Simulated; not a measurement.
A run for the program: R-B2PLYP/def2-TZVPPD on SiH4 (SMILES [SiH4]). Files ending in .json are basis or fitting sets from the Basis Set Exchange.

Input:
```yaml
crystal:
  periodic: [false, false, false]
  atoms:
    - {symbol: Si, position_ang: [0.00474387, -0.08228078, 0.19729922]}
    - {symbol: H, position_ang: [0.31397630, -0.62958426, -1.14309886]}
    - {symbol: H, position_ang: [-1.42185911, 0.30733567, 0.25608056]}
    - {symbol: H, position_ang: [0.85178177, 1.10246107, 0.45833281]}
    - {symbol: H, position_ang: [0.27391406, -1.11349795, 1.22468440]}
basis:
  gaussian:
    orbitals: def2-TZVPPD.json
hamiltonian:
  xc: {name: B2PLYP}
magnetization: {spin_polarized: false}
correlation: {electrons: outside_noble_gas}
scf: {lower_state_search: off}
```

It printed:

```
Functional definition: B2PLYP
[...]
these checks for a lower state are left out or cut short: stability, starts, cluster_reference, orbital_swaps, neighbouring_geometries, increment
integrals: 0.07 GiB planned
630 factors; integrals over basis functions are off by at most 6.8e-4 eV
mean field: 0.31 GiB planned
mean field evaluation 1: about -7937.7197 eV, gradient 6.8e0 eV
mean field evaluation 2: about -7937.7205 eV, gradient 6.8e0 eV
mean field evaluation 4: about -7937.9018 eV, gradient 7.4e-1 eV
mean field evaluation 8: about -7937.9027 eV, gradient 9.1e-4 eV
mean field -7937.90268444 eV, -291.7125431493 hartree, gradient 7.8e-6 eV, S^2 0.000000; 0 other end points of the search recorded, 0 dependent functions left out
5 core orbitals not correlated
reference -7937.90282057 eV, -291.7125481520 hartree; 4, 4 occupied and 107, 107 virtual orbitals, 630 factors
second order -4.79804958 eV of doubles, -0.00000000 eV of singles
Total energy: -7939.19829395 eV, -291.7601559209 hartree
Checks for a lower state left out: stability, starts, cluster_reference, orbital_swaps, neighbouring_geometries, increment
```

The run converged.

Cost: roughly 0.9 core-seconds.
